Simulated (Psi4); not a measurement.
# MP2/6-31G(d) (spherical functions) run of C3H7Cl (1-chloropropane)

What is the energy change on altering one bond length of C3H7Cl (1-chloropropane) at MP2/6-31G* (spherical functions)? 

Program for the calculation: Psi4 1.11.

## Step 1: The system as given

C3H7Cl has 11 atoms, charge 0, and is taken as a singlet. As SMILES, `CCCCl`. The shape is that of a PBE0-D4/def2-TZVP optimisation. This is one conformer, not always the lowest.

Bond lengths: C1–C2 1.517 Å, C2–C3 1.511 Å, C3–Cl4 1.790 Å, C1–H5 1.091 Å, C1–H6 1.092 Å, C1–H7 1.094 Å, C2–H8 1.094 Å, C2–H9 1.097 Å, C3–H10 1.089 Å, C3–H11 1.091 Å. Some angles: C1–C2–C3 114.0°, C2–C3–Cl4 112.2°, C1–C2–H8 110.4°, C1–C2–H9 109.9°, C3–C2–H8 109.0°, C3–C2–H9 106.7°, C2–C1–H5 111.0°, C2–C1–H6 111.0°, C2–C1–H7 111.1°, C2–C3–H10 111.6°.

## Step 2: The energy at MP2/6-31G(d) (spherical functions)

job.json reads:

```json
{
 "schema_name": "qcschema_input",
 "schema_version": 1,
 "molecule": {
  "schema_name": "qcschema_molecule",
  "schema_version": 2,
  "symbols": ["C", "C", "C", "Cl", "H", "H", "H", "H", "H", "H", "H"],
  "geometry": [-1.53332378, 1.89728503, 0.08050233, -0.25756967, -0.46638441, 1.08394691, 1.83908146, -1.45149864, -0.58675996, 0.6948523, -2.49387157, -3.59388114, -2.41091259, 1.54201652, -1.75177612, -3.00088509, 2.54980746, 1.3751537, -0.17102021, 3.43306545, -0.15722521, -1.64803015, -1.96871668, 1.373075, 0.58751585, -0.08031336, 2.9366344, 2.78073199, -3.07496235, 0.25832556, 3.24277003, 0.00604712, -0.97906711],
  "molecular_charge": 0,
  "molecular_multiplicity": 1,
  "fix_symmetry": "c1"
 },
 "driver": "energy",
 "model": {
  "method": "mp2",
  "basis": "6-31G*"
 },
 "keywords": {
  "reference": "rhf",
  "puream": true,
  "e_convergence": 1e-09,
  "d_convergence": 1e-08,
  "scf_type": "pk",
  "num_frozen_docc": 8,
  "mp2_type": "conv"
 }
}
```

On the command line:

```console
$ psi4 --qcschema job.json -n 1 --memory 1600MB
```

stdout:

```text
[...]
  Running in c1 symmetry.
[...]
  Nuclear repulsion =  163.291933843135581
[...]
  Multiplicity = 1
[...]
  Nalpha       = 21
  Nbeta        = 21
[...]
    Number of basis functions: 74
[...]
   @RHF iter   1:  -577.08847495154771   -5.12480e-01   4.39365e-03 ADIIS/DIIS
[...]
   @RHF iter  11:  -577.16312938057092   -2.72848e-12   6.17156e-09 DIIS
[...]
    Orbital Energies [Eh]
    ---------------------
    Doubly Occupied:
       1A   -104.797988     2A    -11.288241     3A    -11.236131
       4A    -11.216655     5A    -10.537699     6A     -8.006191
       7A     -8.002999     8A     -8.002945     9A     -1.142398
      10A     -1.040788    11A     -0.921366    12A     -0.807729
      13A     -0.649573    14A     -0.636812    15A     -0.587249
      16A     -0.544393    17A     -0.516587    18A     -0.503552
      19A     -0.484217    20A     -0.428220    21A     -0.426798
[...]
  @RHF Final Energy:  -577.16312938057092
   => Energetics <=
    Nuclear Repulsion Energy =            163.2919338431355811
    One-Electron Energy =               -1117.3530615529093666
    Two-Electron Energy =                 376.8979983292028919
    Total Energy =                       -577.1631293805709220
[...]
 Multipole Moments:
 ------------------------------------------------------------------------------------
     Multipole            Electronic (a.u.)      Nuclear  (a.u.)        Total (a.u.)
 ------------------------------------------------------------------------------------
 L = 1.  Multiply by 2.5417464519 to convert [e a0] to [Debye]
 Dipole X            :          1.7754456           -1.5729003            0.2025453
 Dipole Y            :         -5.3397815            5.6586417            0.3188602
 Dipole Z            :         -6.8463333            7.6862790            0.8399457
 Magnitude           :                                                    0.9209806
[...]
	SCS-MP2 Total Energy (a.u.)        :  -577.67812367527745
	SOS-MP2 Total Energy (a.u.)        :  -577.63650183397817
	SCSN-MP2 Total Energy (a.u.)       :  -577.38289270263078
[...]
	SOS-PI-MP2 Total Energy (a.u.)     :  -577.71539724287936
[...]
	MP2 Total Energy (a.u.)            :  -577.68247194897458
[...]
```

The result, in JSON:

```text
{
 "driver": "energy",
 "model": {
  "method": "mp2",
  "basis": "6-31G*"
 },
 "success": true,
 "return_result": -577.6824719489746,
 "properties": {
  "calcinfo_nbasis": 74,
  "calcinfo_nmo": 74,
  "calcinfo_nalpha": 21,
  "calcinfo_nbeta": 21,
  "calcinfo_natom": 11,
  "nuclear_repulsion_energy": 163.29193384313558,
  "return_energy": -577.6824719489746,
  "scf_one_electron_energy": -1117.3530615529094,
  "scf_two_electron_energy": 376.8979983292029,
  "scf_dipole_moment": [0.2025452819263689, 0.3188602248929442, 0.8399456912984906],
  "scf_total_energy": -577.1631293805709,
  "scf_iterations": 11,
  "mp2_same_spin_correlation_energy": -0.1248655238975853,
  "mp2_opposite_spin_correlation_energy": -0.3944770445060522,
  "mp2_singles_energy": 0.0,
  "mp2_doubles_energy": -0.5193425684036375,
  "mp2_correlation_energy": -0.5193425684036583,
  "mp2_total_energy": -577.6824719489746
 }
}
```

It took 5.1 s on 1 thread of AMD EPYC 7R43 (Zen 3), shared host; peak memory 0.3 GiB.

## Step 3: The distorted shape, same level

c3h7cl.inp reads:

```
memory 1600 mb

molecule m {
  C     -1.060554     1.433557    -0.181004
  C     -0.385454     0.182757     0.349996
  C      0.724046    -0.338543    -0.534104
  Cl     0.118546    -0.890143    -2.125404
  H     -1.524954     1.245557    -1.150604
  H     -1.837154     1.778857     0.504096
  H     -0.339654     2.246257    -0.306804
  H     -1.121254    -0.612243     0.502996
  H      0.061746     0.387057     1.330396
  H      1.471500    -1.627200     0.136700
  H      1.466846     0.432757    -0.741704
  symmetry c1
}

set basis 6-31G*
set puream true
set e_convergence 1e-09
set d_convergence 1e-08
set scf_type pk
set num_frozen_docc 8
set mp2_type conv

result, w = energy("mp2", return_wfn=True)
```

On the command line:

```console
$ psi4 c3h7cl.inp c3h7cl.out -n 1
```

c3h7cl.out:

```text
[...]
  Running in c1 symmetry.
[...]
  Nuclear repulsion =  161.242577494813418
[...]
  Multiplicity = 1
[...]
  Nalpha       = 21
  Nbeta        = 21
[...]
    Number of basis functions: 74
[...]
   @RHF iter   1:  -576.99424087585533   -6.95306e-01   4.48776e-03 DIIS/ADIIS
[...]
   @RHF iter  12:  -577.07638188346391   -1.36424e-12   3.77150e-09 DIIS
[...]
    Orbital Energies [Eh]
    ---------------------
    Doubly Occupied:
       1A   -104.807557     2A    -11.339179     3A    -11.242412
       4A    -11.222967     5A    -10.546902     6A     -8.015388
       7A     -8.012114     8A     -8.012076     9A     -1.142930
      10A     -1.046989    11A     -0.911606    12A     -0.799541
      13A     -0.646912    14A     -0.607310    15A     -0.580210
      16A     -0.548265    17A     -0.513959    18A     -0.492458
      19A     -0.484303    20A     -0.435415    21A     -0.396609
[...]
  @RHF Final Energy:  -577.07638188346391
   => Energetics <=
    Nuclear Repulsion Energy =            161.2425774948134176
    One-Electron Energy =               -1113.0277172442511073
    Two-Electron Energy =                 374.7087578659737801
    Total Energy =                       -577.0763818834639096
[...]
 Multipole Moments:
 ------------------------------------------------------------------------------------
     Multipole            Electronic (a.u.)      Nuclear  (a.u.)        Total (a.u.)
 ------------------------------------------------------------------------------------
 L = 1.  Multiply by 2.5417464519 to convert [e a0] to [Debye]
 Dipole X            :          1.3735910           -1.3574993            0.0160916
 Dipole Y            :         -4.7781602            5.2872770            0.5091168
 Dipole Z            :         -7.1941014            7.8795913            0.6854899
 Magnitude           :                                                    0.8540230
[...]
	SCS-MP2 Total Energy (a.u.)        :  -577.60289310057215
	SOS-MP2 Total Energy (a.u.)        :  -577.56088133968569
	SCSN-MP2 Total Energy (a.u.)       :  -577.29820398094444
[...]
	SOS-PI-MP2 Total Energy (a.u.)     :  -577.64163124905599
[...]
	MP2 Total Energy (a.u.)            :  -577.60616671297475
[...]
```

Wall time 6 s (1 thread of AMD EPYC 7R43 (Zen 3), shared host); peak memory 0.31 GiB.

## Step 4: What came out

Level: MP2/6-31G* (spherical functions), 8 core orbitals frozen.

| quantity | value |
| --- | --- |
| first shape: total energy | -577.68247 Eh |
| first shape: HOMO energy (Hartree–Fock orbitals) | -11.61 eV |
| first shape: LUMO energy (Hartree–Fock orbitals) | 5.50 eV |
| first shape: HOMO–LUMO gap (Hartree–Fock orbitals) | 17.12 eV |
| first shape: correlation energy (8 core orbitals frozen) | -519.3 mEh |
| distorted shape: total energy | -577.60617 Eh |
| distorted shape: HOMO energy (Hartree–Fock orbitals) | -10.79 eV |
| distorted shape: LUMO energy (Hartree–Fock orbitals) | 3.59 eV |
| distorted shape: HOMO–LUMO gap (Hartree–Fock orbitals) | 14.38 eV |
| distorted shape: correlation energy (8 core orbitals frozen) | -529.8 mEh |
| energy change with the C3–H10 bond stretched from 1.089 to 1.634 Å | 2.076 eV |

What this shows: With the C3–H10 bond stretched from 1.089 to 1.634 Å the energy rises by 2.08 eV (48 kcal/mol). The first shape isn't relaxed at this level, so the change isn't measured from a minimum.
